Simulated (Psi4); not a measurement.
# C2H5NS (SMILES [H]/N=C(/C)S) at wB97X-V/cc-pVDZ, part 2 of 2

Psi4 1.11.

## 3. The doublet cation, same level

Input file c2h5ns.xyz:

```xyz
9
C2H5NS
C      0.539700     0.823300    -0.338400
C     -0.043800    -0.522700    -0.054500
N      0.371500    -1.552400    -0.654500
S     -1.341500    -0.591100     1.162800
H      0.969200     1.255300     0.568800
H     -0.231300     1.507700    -0.700900
H      1.316700     0.718700    -1.094000
H     -0.111800    -2.401800    -0.366400
H     -1.380200     0.716700     1.459800
```

Input file run.py:

```python
import psi4

psi4.set_memory(1600000000)
psi4.set_num_threads(1)
psi4.set_output_file('c2h5ns.out', False)

with open('c2h5ns.xyz') as f:
    atoms = ''.join(f.readlines()[2:])
geom = psi4.geometry('1 2\n' + atoms + 'symmetry c1\nno_reorient\nno_com')

psi4.set_options({
    'reference': 'uks',
    'puream': True,
    'e_convergence': 1e-09,
    'd_convergence': 1e-08,
    'scf_type': 'pk',
    'dft_radial_points': 99,
    'dft_spherical_points': 590,
    'maxiter': 200,
})

result = psi4.energy("wb97x-v/cc-pVDZ", molecule=geom)
print(f'wb97x-v/cc-pVDZ energy: {result:.10f} Eh')
for k, v in sorted(psi4.core.scalar_variables().items()):
    print(f'{k:45s} {v:18.10f}')
```

Started as:

```console
python run.py
```

c2h5ns.out:

```text
Psi4 1.11 release

   => Loading Basis Set <=

    Name: CC-PVDZ
    Role: ORBITAL
    Keyword: BASIS

         ---------------------------------------------------------
                                   SCF
                              UKS Reference
                        1 Threads,   1525 MiB Core
         ---------------------------------------------------------

  ==> Geometry <==

    Molecular point group: c1
    Full point group: C1

    Geometry (in Angstrom), charge = 1, multiplicity = 2:

       Center              X                  Y                   Z               Mass
    ------------   -----------------  -----------------  -----------------  -----------------
         C            0.539700000000     0.823300000000    -0.338400000000    12.000000000000
         C           -0.043800000000    -0.522700000000    -0.054500000000    12.000000000000
         N            0.371500000000    -1.552400000000    -0.654500000000    14.003074004430
         S           -1.341500000000    -0.591100000000     1.162800000000    31.972071174400
         H            0.969200000000     1.255300000000     0.568800000000     1.007825032230
         H           -0.231300000000     1.507700000000    -0.700900000000     1.007825032230
         H            1.316700000000     0.718700000000    -1.094000000000     1.007825032230
         H           -0.111800000000    -2.401800000000    -0.366400000000     1.007825032230
         H           -1.380200000000     0.716700000000     1.459800000000     1.007825032230

  Running in c1 symmetry.

  Rotational constants: A =      0.28021  B =      0.12860  C =      0.08962 [cm^-1]
  Rotational constants: A =   8400.52634  B =   3855.18822  C =   2686.67532 [MHz]
  Nuclear repulsion =  154.765682074114466

  Charge       = 1
  Multiplicity = 2
  Electrons    = 39
  Nalpha       = 20
  Nbeta        = 19

  ==> Algorithm <==

  SCF Algorithm Type is PK.
  DIIS enabled.
  MOM disabled.
  Fractional occupation disabled.
  Guess Type is SAD.
  Energy threshold   = 1.00e-09
  Density threshold  = 1.00e-08
  Integral threshold = 1.00e-12

  ==> Primary Basis <==

  Basis Set: CC-PVDZ
    Blend: CC-PVDZ
    Number of shells: 41
    Number of basis functions: 85
    Number of Cartesian functions: 89
    Spherical Harmonics?: true
    Max angular momentum: 2

  ==> DFT Potential <==

   => LibXC <=

    Version 7.1.2

   => Composite Functional: WB97X-V <=

    wB97X-V Hyb-GGA Exchange-Correlation Functional

    Deriv               =              1
    GGA                 =           TRUE
    Meta                =          FALSE

    Exchange Hybrid     =           TRUE
    MP2 Hybrid          =          FALSE

   => Exchange-Correlation Functionals <=

    1.0000   wB97X-V range-separated functional

   => Exact (HF) Exchange <=

    0.8330            HF,LR [omega = 0.3000]
    0.1670               HF

   => LibXC Density Thresholds  <==

    XC_HYB_GGA_XC_WB97X_V:  1.00E-14

   => VV10 Non-Local Parameters <=

    VV10 B              =     6.0000E+00
    VV10 C              =     1.0000E-02

   => Molecular Quadrature <=

    Radial Scheme          =       TREUTLER
    Pruning Scheme         =           NONE
    Nuclear Scheme         =       TREUTLER

    Blocking Scheme        =         OCTREE
    BS radius alpha        =              1
    Pruning alpha          =              1
    Radial Points          =             99
    Spherical Points       =            590
    Total Points           =         493124
    Total Blocks           =           3509
    Max Points             =            256
    Max Functions          =             85
    Weights Tolerance      =       1.00E-15

  ==> Integral Setup <==

  Using in-core PK algorithm.
   Calculation information:
      Number of atoms:                   9
      Number of AO shells:              41
      Number of primitives:            141
      Number of atomic orbitals:        89
      Number of basis functions:        85

      Integral cutoff                 1.00e-12
      Number of threads:                 1

  Performing in-core PK
  Using 20044020 doubles for integral storage.
  We computed 369105 shell quartets total.
  Whereas there are 371091 unique shell quartets.

  Computing range-separated integrals for PK
  We computed 369105 wK shell quartets total.
  Whereas there are 371091 wK unique shell quartets.

  ==> DiskJK: Disk-Based J/K Matrices <==

    J tasked:                  Yes
    K tasked:                  Yes
    wK tasked:                 Yes
    Omega:               3.000E-01
    Memory [MiB]:              398
    Schwarz Cutoff:          1E-12

  Cached 50.0% of DFT collocation blocks in 0.555 [GiB].

  Minimum eigenvalue in the overlap matrix is 4.2581799625E-03.
  Reciprocal condition number of the overlap matrix is 8.1212787117E-04.
    Using symmetric orthogonalization.

  ==> Pre-Iterations <==

  SCF Guess: Superposition of Atomic Densities via on-the-fly atomic UHF (no occupation information).

   -------------------------
    Irrep   Nso     Nmo
   -------------------------
     A         85      85
   -------------------------
    Total      85      85
   -------------------------

  ==> Iterations <==

                        Total Energy        Delta E     RMS |[F,P]|

   @UKS iter SAD:  -531.52107895261668   -5.31521e+02   0.00000e+00
   @UKS iter   1:  -531.50565101766233    1.54279e-02   6.98777e-03 DIIS/ADIIS
   @UKS iter   2:  -531.47169383827395    3.39572e-02   8.04288e-03 DIIS/ADIIS
   @UKS iter   3:  -531.69777973481484   -2.26086e-01   9.42821e-04 DIIS/ADIIS
   @UKS iter   4:  -531.70170921141096   -3.92948e-03   4.61337e-04 DIIS/ADIIS
   @UKS iter   5:  -531.70290752512074   -1.19831e-03   1.29942e-04 DIIS/ADIIS
   @UKS iter   6:  -531.70316329197522   -2.55767e-04   8.22086e-05 DIIS
   @UKS iter   7:  -531.70331266808648   -1.49376e-04   5.12674e-05 DIIS
   @UKS iter   8:  -531.70339302906530   -8.03610e-05   2.72600e-05 DIIS
   @UKS iter   9:  -531.70342628316359   -3.32541e-05   1.51072e-05 DIIS
   @UKS iter  10:  -531.70343610840052   -9.82524e-06   6.78781e-06 DIIS
   @UKS iter  11:  -531.70343793727852   -1.82888e-06   3.13962e-06 DIIS
   @UKS iter  12:  -531.70343825819191   -3.20913e-07   7.56182e-07 DIIS
   @UKS iter  13:  -531.70343827274246   -1.45506e-08   1.27271e-07 DIIS
   @UKS iter  14:  -531.70343827293107   -1.88606e-10   6.20195e-08 DIIS
   @UKS iter  15:  -531.70343827299848   -6.74163e-11   2.46842e-08 DIIS
   @UKS iter  16:  -531.70343827300724   -8.75389e-12   1.29921e-08 DIIS
   @UKS iter  17:  -531.70343827301440   -7.16227e-12   1.00739e-08 DIIS
   @UKS iter  18:  -531.70343827302008   -5.68434e-12   9.16908e-09 DIIS
  Energy and wave function converged.

  ==> Post-Iterations <==

   Electrons on quadrature grid:
      Nalpha   =   20.0000012833 ; deviation = 1.283e-06
      Nbeta    =   19.0000012643 ; deviation = 1.264e-06
      Ntotal   =   39.0000025476 ; deviation = 2.548e-06

   @Spin Contamination Metric:   3.195980756E-02
   @S^2 Expected:                7.500000000E-01
   @S^2 Observed:                7.819598076E-01
   @S   Expected:                5.000000000E-01
   @S   Observed:                5.000000000E-01

    Orbital Energies [Eh]
    ---------------------

    Alpha Occupied:

       1A    -89.210883     2A    -14.682092     3A    -10.611545
       4A    -10.485007     5A     -8.376624     6A     -6.334335
       7A     -6.329673     8A     -6.325140     9A     -1.321662
      10A     -1.186863    11A     -1.076363    12A     -0.912225
      13A     -0.864831    14A     -0.794312    15A     -0.775355
      16A     -0.731443    17A     -0.689487    18A     -0.685908
      19A     -0.650063    20A     -0.620107

    Alpha Virtual:

      21A     -0.154217    22A     -0.142924    23A     -0.086524
      24A     -0.002191    25A      0.009747    26A      0.048852
      27A      0.052136    28A      0.111660    29A      0.170102
      30A      0.209742    31A      0.290649    32A      0.306491
      33A      0.331916    34A      0.336036    35A      0.355439
      36A      0.361071    37A      0.391915    38A      0.415249
      39A      0.433510    40A      0.491905    41A      0.502254
      42A      0.542125    43A      0.542856    44A      0.567974
      45A      0.576321    46A      0.611701    47A      0.666623
      48A      0.686208    49A      0.699460    50A      0.765182
      51A      0.806970    52A      0.836452    53A      0.853523
      54A      0.926029    55A      1.042842    56A      1.106077
      57A      1.187331    58A      1.220948    59A      1.276275
      60A      1.290539    61A      1.302802    62A      1.339011
      63A      1.370960    64A      1.438245    65A      1.520805
      66A      1.548072    67A      1.563408    68A      1.582306
      69A      1.672867    70A      1.701831    71A      1.757784
      72A      1.897710    73A      1.914574    74A      1.938601
      75A      1.981235    76A      2.061015    77A      2.135695
      78A      2.203202    79A      2.259953    80A      2.354647
      81A      2.415191    82A      2.421321    83A      2.459000
      84A      2.608434    85A      2.919747

    Beta Occupied:

       1A    -89.206807     2A    -14.675542     3A    -10.613223
       4A    -10.485012     5A     -8.372650     6A     -6.326735
       7A     -6.322347     8A     -6.320951     9A     -1.306603
      10A     -1.158424    11A     -1.072004    12A     -0.907702
      13A     -0.858876    14A     -0.786943    15A     -0.754648
      16A     -0.727528    17A     -0.682563    18A     -0.647281
      19A     -0.610255

    Beta Virtual:

      20A     -0.358723    21A     -0.139317    22A     -0.124584
      23A     -0.077122    24A     -0.000277    25A      0.012301
      26A      0.050744    27A      0.052584    28A      0.112433
      29A      0.171681    30A      0.224054    31A      0.295170
      32A      0.325662    33A      0.342858    34A      0.359762
      35A      0.364260    36A      0.364470    37A      0.412257
      38A      0.416967    39A      0.437450    40A      0.494203
      41A      0.508490    42A      0.548149    43A      0.553115
      44A      0.572073    45A      0.576597    46A      0.614697
      47A      0.669603    48A      0.704204    49A      0.709292
      50A      0.768826    51A      0.819008    52A      0.838280
      53A      0.857828    54A      0.932892    55A      1.053228
      56A      1.107178    57A      1.190652    58A      1.226928
      59A      1.277563    60A      1.292009    61A      1.308494
      62A      1.338636    63A      1.374993    64A      1.439774
      65A      1.527820    66A      1.546755    67A      1.563649
      68A      1.583554    69A      1.672982    70A      1.701803
      71A      1.758604    72A      1.900754    73A      1.916767
      74A      1.941609    75A      1.989802    76A      2.063150
      77A      2.151320    78A      2.208009    79A      2.268448
      80A      2.355055    81A      2.416329    82A      2.430866
      83A      2.460285    84A      2.614985    85A      2.924819

    Final Occupation by Irrep:
              A
    DOCC [    19 ]
    SOCC [     1 ]
    NA   [    20 ]
    NB   [    19 ]

  @UKS Final Energy:  -531.70343827302008

   => Energetics <=

    Nuclear Repulsion Energy =            154.7656820741144656
    One-Electron Energy =               -1026.4289676149719526
    Two-Electron Energy =                 372.4519277866182847
    DFT Exchange-Correlation Energy =     -32.6494237950143145
    Empirical Dispersion Energy =           0.0000000000000000
    VV10 Nonlocal Energy =                  0.1573432762334046
    Total Energy =                       -531.7034382730200832

  UHF NO Occupations:
  HONO-2 :   18  A 1.9992910
  HONO-1 :   19  A 1.9850900
  HONO-0 :   20  A 1.0000000
  LUNO+0 :   21  A 0.0149100
  LUNO+1 :   22  A 0.0007090
  LUNO+2 :   23  A 0.0002040
  LUNO+3 :   24  A 0.0001256

Computation Completed

Properties will be evaluated at   0.000000,   0.000000,   0.000000 [a0]

Properties computed using the SCF density matrix

 Multipole Moments:

 ------------------------------------------------------------------------------------
     Multipole            Electronic (a.u.)      Nuclear  (a.u.)        Total (a.u.)
 ------------------------------------------------------------------------------------

 L = 1.  Multiply by 2.5417464519 to convert [e a0] to [Debye]
 Dipole X            :         27.5076584          -28.9609977           -1.4533393
 Dipole Y            :         31.1542336          -31.6041577           -0.4499241
 Dipole Z            :        -20.4905486           21.7945894            1.3040407
 Magnitude           :                                                    2.0037837

 ------------------------------------------------------------------------------------

	total time  =        185 seconds =       3.08 minutes
```

The script printed:

```text
wb97x-v/cc-pVDZ energy: -531.7034382730 Eh
CURRENT ENERGY                                   -531.7034382730
CURRENT REFERENCE ENERGY                         -531.7034382730
DD SOLVATION ENERGY                                 0.0000000000
DFT FUNCTIONAL TOTAL ENERGY                      -531.7034382730
DFT TOTAL ENERGY                                 -531.7034382730
DFT VV10 ENERGY                                     0.1573432762
DFT XC ENERGY                                     -32.6494237950
GRID ELECTRONS ALPHA                               20.0000012833
GRID ELECTRONS BETA                                19.0000012643
GRID ELECTRONS TOTAL                               39.0000025476
NUCLEAR REPULSION ENERGY                          154.7656820741
ONE-ELECTRON ENERGY                             -1026.4289676150
PCM POLARIZATION ENERGY                             0.0000000000
PE ENERGY                                           0.0000000000
SCF ITERATION ENERGY                             -531.7034382730
SCF ITERATIONS                                     18.0000000000
SCF TOTAL ENERGY                                 -531.7034382730
TWO-ELECTRON ENERGY                               372.4519277866
XC GRID RADIAL POINTS                              99.0000000000
XC GRID SPHERICAL POINTS                          590.0000000000
XC GRID TOTAL POINTS                           493124.0000000000
```

Wall time 3.1 min (1 thread of Intel Xeon 6975P-C (Granite Rapids), shared host); peak memory 1.1 GiB.

## 4. What came out

This closing draws on all 2 parts.

At wB97X-V/cc-pVDZ:

```
                                          quantity          value
                      singlet C2H5NS: total energy  -532.05765 Eh
                     singlet C2H5NS: dipole moment         1.97 D
                       singlet C2H5NS: HOMO energy       -9.50 eV
                       singlet C2H5NS: LUMO energy        2.61 eV
                     singlet C2H5NS: HOMO–LUMO gap       12.11 eV
                      doublet cation: total energy  -531.70344 Eh
doublet cation: HOMO energy (highest over α and β)      -16.61 eV
 doublet cation: LUMO energy (lowest over α and β)       -9.76 eV
                              doublet cation: ⟨S²⟩          0.782
vertical ionisation energy (to the doublet cation)       9.639 eV
```

What this shows: The vertical ionisation energy comes to 9.64 eV (222 kcal/mol). The negative HOMO energy of the first species, 9.50 eV, lies 0.14 eV below that difference.
